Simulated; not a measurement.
Born–Oppenheimer molecular dynamics of C2H2 + H4N (9 atoms, charge 1, multiplicity 1). It starts from a relaxed structure.

All numbers below come from an electronic-structure code, RKS PBE/def2-SVP.

```json
{
  "ensemble": "NVE (velocity Verlet)",
  "time step": "0.25 fs",
  "steps asked": "300",
  "starting velocities drawn for": "400 K",
  "seed": "127636"
}
```

Frames 0.25 fs apart, positions in Å.

Velocities at 35.0 fs (Å/ps):

```
N -4.54 3.57 2.13
H 17.41 -4.24 -11.10
H 10.68 -10.88 -13.98
H 21.95 -10.67 -16.57
H 17.98 -5.77 -8.61
C 2.07 1.53 4.87
C -2.37 -2.08 -1.50
H -8.09 -1.56 -9.38
H 6.70 -9.85 -9.98
```

```xyz
9
Properties=species:S:1:pos:R:3 time_fs=35.0 energy_less_start_eV=0.174 T=208
N 0.081 0.104 -1.464
H 1.050 -0.092 -1.871
H -0.669 -0.468 -1.892
H -0.133 1.100 -1.584
H 0.062 -0.101 -0.413
C -0.180 -0.708 1.807
C -0.003 0.488 1.655
H -0.483 -1.738 1.952
H 0.361 1.482 1.940
9
Properties=species:S:1:pos:R:3 time_fs=35.2 energy_less_start_eV=0.183 T=198
N 0.079 0.105 -1.464
H 1.054 -0.094 -1.874
H -0.666 -0.471 -1.896
H -0.128 1.097 -1.588
H 0.067 -0.103 -0.415
C -0.180 -0.708 1.808
C -0.004 0.488 1.654
H -0.485 -1.739 1.950
H 0.362 1.479 1.937
9
Properties=species:S:1:pos:R:3 time_fs=35.5 energy_less_start_eV=0.192 T=188
N 0.078 0.106 -1.463
H 1.057 -0.095 -1.876
H -0.664 -0.473 -1.900
H -0.122 1.095 -1.593
H 0.072 -0.104 -0.417
C -0.179 -0.708 1.810
C -0.004 0.487 1.654
H -0.487 -1.739 1.947
H 0.364 1.477 1.934
9
Properties=species:S:1:pos:R:3 time_fs=35.8 energy_less_start_eV=0.202 T=177
N 0.077 0.106 -1.462
H 1.060 -0.096 -1.878
H -0.661 -0.476 -1.903
H -0.117 1.093 -1.597
H 0.076 -0.105 -0.419
C -0.179 -0.707 1.811
C -0.005 0.487 1.654
H -0.489 -1.740 1.945
H 0.365 1.474 1.931
9
Properties=species:S:1:pos:R:3 time_fs=36.0 energy_less_start_eV=0.210 T=168
N 0.076 0.107 -1.462
H 1.061 -0.096 -1.880
H -0.658 -0.479 -1.907
H -0.112 1.092 -1.601
H 0.081 -0.106 -0.421
C -0.178 -0.707 1.812
C -0.005 0.486 1.653
H -0.491 -1.740 1.942
H 0.366 1.472 1.928
9
Properties=species:S:1:pos:R:3 time_fs=36.2 energy_less_start_eV=0.217 T=161
N 0.076 0.108 -1.462
H 1.061 -0.097 -1.881
H -0.654 -0.481 -1.912
H -0.107 1.091 -1.606
H 0.086 -0.107 -0.423
C -0.178 -0.707 1.813
C -0.006 0.486 1.653
H -0.492 -1.741 1.940
H 0.367 1.470 1.924
9
Properties=species:S:1:pos:R:3 time_fs=36.5 energy_less_start_eV=0.222 T=156
N 0.075 0.108 -1.461
H 1.060 -0.098 -1.882
H -0.651 -0.484 -1.916
H -0.103 1.091 -1.610
H 0.091 -0.108 -0.425
C -0.178 -0.707 1.814
C -0.006 0.486 1.653
H -0.494 -1.742 1.937
H 0.368 1.468 1.920
9
Properties=species:S:1:pos:R:3 time_fs=36.8 energy_less_start_eV=0.223 T=154
N 0.074 0.109 -1.461
H 1.059 -0.099 -1.883
H -0.648 -0.486 -1.920
H -0.099 1.092 -1.615
H 0.096 -0.108 -0.426
C -0.177 -0.707 1.815
C -0.007 0.486 1.653
H -0.496 -1.742 1.935
H 0.369 1.466 1.916
9
Properties=species:S:1:pos:R:3 time_fs=37.0 energy_less_start_eV=0.223 T=154
N 0.073 0.110 -1.460
H 1.056 -0.099 -1.883
H -0.644 -0.488 -1.924
H -0.095 1.093 -1.620
H 0.100 -0.109 -0.428
C -0.177 -0.707 1.817
C -0.007 0.485 1.652
H -0.497 -1.743 1.932
H 0.370 1.465 1.912
9
Properties=species:S:1:pos:R:3 time_fs=37.2 energy_less_start_eV=0.220 T=158
N 0.073 0.110 -1.460
H 1.052 -0.100 -1.883
H -0.641 -0.490 -1.928
H -0.091 1.095 -1.624
H 0.105 -0.109 -0.429
C -0.177 -0.707 1.818
C -0.007 0.485 1.652
H -0.499 -1.743 1.929
H 0.371 1.464 1.907
9
Properties=species:S:1:pos:R:3 time_fs=37.5 energy_less_start_eV=0.214 T=163
N 0.073 0.110 -1.460
H 1.048 -0.100 -1.882
H -0.637 -0.492 -1.932
H -0.088 1.098 -1.629
H 0.110 -0.109 -0.429
C -0.177 -0.707 1.819
C -0.008 0.485 1.652
H -0.500 -1.744 1.927
H 0.372 1.463 1.903
9
Properties=species:S:1:pos:R:3 time_fs=37.8 energy_less_start_eV=0.208 T=171
N 0.072 0.111 -1.459
H 1.042 -0.100 -1.881
H -0.633 -0.494 -1.937
H -0.085 1.101 -1.634
H 0.114 -0.109 -0.430
C -0.176 -0.708 1.820
C -0.008 0.485 1.652
H -0.501 -1.744 1.924
H 0.373 1.462 1.898
```

Of the whole run (75 fs, mean temperature of the second half 185 K): The conserved energy stayed within 0.071 meV per atom of its start (net change 0.056 meV per atom), so the integration is sound. The temperature averaged 0.46 of the 400 K drawn at the start: a run that starts near a minimum puts about half its kinetic energy into the potential. A run of 0.075 ps of so small a system gives no equilibrium averages. Limits of this set-up: the dipole of an ion depends on the origin.

The run took 6.6 min on 1 CPU thread of a shared host.
